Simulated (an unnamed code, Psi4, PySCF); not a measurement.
C2H5O2, charge +1, singlet, at the geometry of the source list. Base run: PBE/6-31G* run with PySCF.

Input for PySCF:
```python
from pyscf import gto, scf, dft

mol = gto.M(
    atom='''
C    -0.07943100    0.61048000   -0.06917100
O     0.08695300    1.81600400   -0.06917100
O    -1.31588000    0.04088400   -0.06917100
H    -1.94707700    0.78950200   -0.06917100
C     0.99434500   -0.43682800   -0.06917100
H     1.96875800    0.04778500   -0.06917100
H     0.88923000   -1.07243300    0.81257600
H     0.88923000   -1.07243300   -0.95091800
H    -1.48613000   -0.72296300    0.55336600
''',
    basis='6-31g*',
    charge=1,
    verbose=3,
)

mf = dft.RKS(mol)
mf.xc = 'pbe'
mf.kernel()
```

The same geometry, method and basis name were run in the unnamed code and Psi4 and PySCF, at each program's defaults and at the settings that a row names. The base is PySCF at its defaults. Differences at the defaults can come from grids, fitting, cores and function types together.

```json
[
 {"code and settings": "PySCF, defaults (exact integrals, its default grid, spherical functions)", "ΔE vs base (mEh)": "0.000", "basis functions": "66", "E (Eh)": "-229.06602", "SCF cycles": "11"},
 {"code and settings": "Psi4, defaults (density fitting with its default set, its default grid, Cartesian functions)", "ΔE vs base (mEh)": "-4.535", "basis functions": "70", "E (Eh)": "-229.07055", "SCF cycles": "10"},
 {"code and settings": "unnamed code, defaults (factorised integrals, its default grid, Cartesian functions)", "ΔE vs base (mEh)": "-4.487", "basis functions": "70", "E (Eh)": "-229.07050", "SCF cycles": "-"},
 {"code and settings": "PySCF, density fitting with def2-universal-jkfit", "ΔE vs base (mEh)": "___", "basis functions": "66", "E (Eh)": "___", "SCF cycles": "11"},
 {"code and settings": "PySCF, fine grid", "ΔE vs base (mEh)": "-0.007", "basis functions": "66", "E (Eh)": "-229.06602", "SCF cycles": "11"},
 {"code and settings": "Psi4, exact integrals, spherical functions, fine grid", "ΔE vs base (mEh)": "-0.007", "basis functions": "66", "E (Eh)": "-229.06602", "SCF cycles": "13"},
 {"code and settings": "unnamed code, high accuracy, Cartesian functions as the basis file defines them", "ΔE vs base (mEh)": "-4.485", "basis functions": "70", "E (Eh)": "-229.07050", "SCF cycles": "-"}
]
```

Problem. Some entries are withheld; supply them.

Solution. 
- PySCF, density fitting with def2-universal-jkfit, ΔE vs base (mEh): -0.106
- PySCF, density fitting with def2-universal-jkfit, E (Eh): -229.06612
